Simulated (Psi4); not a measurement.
# ROHF/6-31++G(d,p) (density fitting, Cartesian functions) run of BH2SO (SMILES O[B]S), part 2 of 2

Psi4 1.11. Earlier steps stand in the parts before.

## 3. The distorted shape at the same level

Contents of calc.in:

```
memory 1600 mb

molecule {
  0 2
  O     -1.318533     0.074596    -0.402306
  B     -0.478133     0.954896     0.142994
  S      1.229967     0.823496     0.644394
  H     -0.970933    -0.810704    -0.571406
  H      1.492100    -0.598600     0.278200
}

set {
  basis     6-31++G**
  reference rohf
  scf_type  df
}

e, wfn = gradient("hf", return_wfn=True)
```

The run is started by

```console
$ psi4 -i calc.in -o calc.out -n 1
```

calc.out:

```text
Psi4 1.11 release

gradient() will perform analytic gradient computation.

   => Loading Basis Set <=

    Name: 6-31++G**
    Role: ORBITAL
    Keyword: BASIS

         ---------------------------------------------------------
                                   SCF
                             ROHF Reference
                        1 Threads,   1525 MiB Core
         ---------------------------------------------------------

  ==> Geometry <==

    Molecular point group: c1
    Full point group: C1

    Geometry (in Angstrom), charge = 0, multiplicity = 2:

       Center              X                  Y                   Z               Mass
    ------------   -----------------  -----------------  -----------------  -----------------
         O           -1.539809817680    -0.525720016267    -0.655561178751    15.994914619570
         B           -0.699409817680     0.354579983733    -0.110261178751    11.009305360000
         S            1.008690182320     0.223179983733     0.391138821249    31.972071174400
         H           -1.192209817680    -1.411020016267    -0.824661178751     1.007825032230
         H            1.270823182320    -1.198916016267     0.024944821249     1.007825032230

  Running in c1 symmetry.

  Rotational constants: A =      2.44786  B =      0.17661  C =      0.16473 [cm^-1]
  Rotational constants: A =  73384.89909  B =   5294.64073  C =   4938.34454 [MHz]
  Nuclear repulsion =   80.220745567702735

  Charge       = 0
  Multiplicity = 2
  Electrons    = 31
  Nalpha       = 16
  Nbeta        = 15

  ==> Algorithm <==

  SCF Algorithm Type is DF.
  DIIS enabled.
  MOM disabled.
  Fractional occupation disabled.
  Guess Type is SAD.
  Energy threshold   = 1.00e-08
  Density threshold  = 1.00e-08
  Integral threshold = 1.00e-12

  ==> Primary Basis <==

  Basis Set: 6-31++G**
    Blend: 6-31++G**
    Number of shells: 34
    Number of basis functions: 73
    Number of Cartesian functions: 73
    Spherical Harmonics?: false
    Max angular momentum: 2

   => Loading Basis Set <=

    Name: (6-31++G** AUX)
    Role: JKFIT
    Keyword: DF_BASIS_SCF

  ==> Integral Setup <==

  DFHelper Memory: AOs need 0.019 GiB; user supplied 1.118 GiB.
  SCF_SUBTYPE=INCORE selected. In-core MEM_DF algorithm will be used.
  Using in-core AOs.

  ==> MemDFJK: Density-Fitted J/K Matrices <==

    J tasked:                   Yes
    K tasked:                   Yes
    wK tasked:                   No
    Memory [MiB]:              1144
    Algorithm:                 Core
    Schwarz Cutoff:           1E-12
    Mask sparsity (%):       0.4504
    Fitting Condition:        1E-10

   => Auxiliary Basis Set <=

  Basis Set: (6-31++G** AUX)
    Blend: AUG-CC-PVDZ-JKFIT
    Number of shells: 120
    Number of basis functions: 422
    Number of Cartesian functions: 422
    Spherical Harmonics?: false
    Max angular momentum: 3

  Minimum eigenvalue in the overlap matrix is 1.6176047619E-03.
  Reciprocal condition number of the overlap matrix is 1.8756463377E-04.
    Using symmetric orthogonalization.

  ==> Pre-Iterations <==

  SCF Guess: Superposition of Atomic Densities via on-the-fly atomic UHF (no occupation information).

   -------------------------
    Irrep   Nso     Nmo
   -------------------------
     A         73      73
   -------------------------
    Total      73      73
   -------------------------

  ==> Iterations <==

                           Total Energy        Delta E     RMS |[F,P]|

   @DF-ROHF iter SAD:  -497.41491615398348   -4.97415e+02   0.00000e+00
   @DF-ROHF iter   1:  -498.12411038152896   -7.09194e-01   4.53790e-03 DIIS
   @DF-ROHF iter   2:  -498.20331065434431   -7.92003e-02   2.81034e-03 DIIS
   @DF-ROHF iter   3:  -498.23381212958333   -3.05015e-02   4.32404e-04 DIIS
   @DF-ROHF iter   4:  -498.23564208463966   -1.82996e-03   1.30365e-04 DIIS
   @DF-ROHF iter   5:  -498.23582753803913   -1.85453e-04   2.91408e-05 DIIS
   @DF-ROHF iter   6:  -498.23584030543640   -1.27674e-05   1.13344e-05 DIIS
   @DF-ROHF iter   7:  -498.23584226964141   -1.96421e-06   5.65879e-06 DIIS
   @DF-ROHF iter   8:  -498.23584286920055   -5.99559e-07   1.50409e-06 DIIS
   @DF-ROHF iter   9:  -498.23584290967420   -4.04737e-08   5.03335e-07 DIIS
   @DF-ROHF iter  10:  -498.23584291352921   -3.85501e-09   1.65213e-07 DIIS
   @DF-ROHF iter  11:  -498.23584291393792   -4.08704e-10   5.37932e-08 DIIS
   @DF-ROHF iter  12:  -498.23584291398043   -4.25189e-11   1.60513e-08 DIIS
   @DF-ROHF iter  13:  -498.23584291398498   -4.54747e-12   4.87821e-09 DIIS
  Energy and wave function converged.

  ==> Post-Iterations <==

    Orbital Energies [Eh]
    ---------------------

    Doubly Occupied:

       1A    -91.968767     2A    -20.619527     3A     -8.978589
       4A     -7.674448     5A     -6.661177     6A     -6.659652
       7A     -6.658392     8A     -1.403678     9A     -0.982652
      10A     -0.784253    11A     -0.635839    12A     -0.580736
      13A     -0.574389    14A     -0.477020    15A     -0.402337

    Singly Occupied:

      16A     -0.111340

    Virtual:

      17A      0.038904    18A      0.064798    19A      0.080192
      20A      0.081576    21A      0.099635    22A      0.105074
      23A      0.125508    24A      0.132620    25A      0.158502
      26A      0.179921    27A      0.184227    28A      0.230380
      29A      0.262408    30A      0.296408    31A      0.303811
      32A      0.309167    33A      0.362219    34A      0.414728
      35A      0.491614    36A      0.665412    37A      0.689953
      38A      0.705942    39A      0.727671    40A      0.737806
      41A      0.776772    42A      0.867720    43A      0.992503
      44A      0.997257    45A      1.004392    46A      1.052965
      47A      1.126802    48A      1.205148    49A      1.282700
      50A      1.342851    51A      1.403154    52A      1.430813
      53A      1.505021    54A      1.506680    55A      1.579708
      56A      1.600835    57A      1.739096    58A      1.925050
      59A      2.019246    60A      2.177710    61A      2.280039
      62A      2.321928    63A      2.379343    64A      2.551259
      65A      2.729914    66A      2.847129    67A      2.948076
      68A      3.080275    69A      3.284750    70A      3.772230
      71A      3.918385    72A      4.402021    73A      4.515812

    Final Occupation by Irrep:
              A
    DOCC [    15 ]
    SOCC [     1 ]
    NA   [    16 ]
    NB   [    15 ]

  @DF-ROHF Final Energy:  -498.23584291398498

   => Energetics <=

    Nuclear Repulsion Energy =             80.2207455677027355
    One-Electron Energy =                -846.4318012404467026
    Two-Electron Energy =                 267.9752127587589712
    Total Energy =                       -498.2358429139850386

Computation Completed

Properties will be evaluated at   0.000000,   0.000000,   0.000000 [a0]

Properties computed using the SCF density matrix

 Multipole Moments:

 ------------------------------------------------------------------------------------
     Multipole            Electronic (a.u.)      Nuclear  (a.u.)        Total (a.u.)
 ------------------------------------------------------------------------------------

 L = 1.  Multiply by 2.5417464519 to convert [e a0] to [Debye]
 Dipole X            :         -0.5427591            0.7599130            0.2171539
 Dipole Y            :          1.8140784           -2.7815191           -0.9674407
 Dipole Z            :          0.4007936           -0.6373867           -0.2365932
 Magnitude           :                                                    1.0193496

 ------------------------------------------------------------------------------------

	total time  =          0 seconds =       0.00 minutes

         ------------------------------------------------------------
                                   SCF GRAD
         ------------------------------------------------------------

  ==> Geometry <==

    Molecular point group: c1
    Full point group: C1

    Geometry (in Angstrom), charge = 0, multiplicity = 2:

       Center              X                  Y                   Z               Mass
    ------------   -----------------  -----------------  -----------------  -----------------
         O           -1.539809817680    -0.525720016267    -0.655561178751    15.994914619570
         B           -0.699409817680     0.354579983733    -0.110261178751    11.009305360000
         S            1.008690182320     0.223179983733     0.391138821249    31.972071174400
         H           -1.192209817680    -1.411020016267    -0.824661178751     1.007825032230
         H            1.270823182320    -1.198916016267     0.024944821249     1.007825032230

  Nuclear repulsion =   80.220745567702735

  ==> Basis Set <==

  Basis Set: 6-31++G**
    Blend: 6-31++G**
    Number of shells: 34
    Number of basis functions: 73
    Number of Cartesian functions: 73
    Spherical Harmonics?: false
    Max angular momentum: 2

  ==> DFJKGrad: Density-Fitted SCF Gradients <==

    Gradient:                    1
    J tasked:                  Yes
    K tasked:                  Yes
    wK tasked:                  No
    Integrals threads:           1
    Memory [MiB]:             1144
    Schwarz Cutoff:          1E-12
    Fitting Condition:       1E-10

   => Auxiliary Basis Set <=

  Basis Set: (6-31++G** AUX)
    Blend: AUG-CC-PVDZ-JKFIT
    Number of shells: 120
    Number of basis functions: 422
    Number of Cartesian functions: 422
    Spherical Harmonics?: false
    Max angular momentum: 3

  -Total Gradient:
     Atom            X                  Y                   Z
    ------   -----------------  -----------------  -----------------
       1       -0.012681934131     0.020990253193     0.002594663396
       2        0.013167359623    -0.005629181763     0.002408211895
       3       -0.018633954692     0.059456851695     0.012870838449
       4        0.009055104455    -0.019077697441    -0.003144171438
       5        0.009093424738    -0.055740225686    -0.014729542304

	total time  =          0 seconds =       0.00 minutes

    Psi4 run time: 0:00:00.94
```

Wall time 2 s (1 thread of Intel Xeon Platinum 8375C at 2.90GHz (Ice Lake), shared host); peak memory 0.19 GiB.

## 4. Results

This closing draws on all 2 parts.

Level: ROHF/6-31++G** (density fitting, Cartesian functions).

```
                                                         quantity          value
                                        first shape: total energy  -498.24544 Eh
                                       first shape: dipole moment         2.72 D
                            first shape: largest force on an atom     1.357 eV/Å
                                    distorted shape: total energy  -498.23584 Eh
                                   distorted shape: dipole moment         2.59 D
                        distorted shape: largest force on an atom     3.272 eV/Å
energy change with the S3–H5 bond stretched from 1.356 to 1.492 Å       0.261 eV
```

With the S3–H5 bond stretched from 1.356 to 1.492 Å the energy rises by 0.26 eV (6.0 kcal/mol). The first shape isn't relaxed at this level, so the change isn't measured from a minimum. The largest force (first shape) is 1.36 eV/Å: the shape isn't a stationary point for this species at this level.
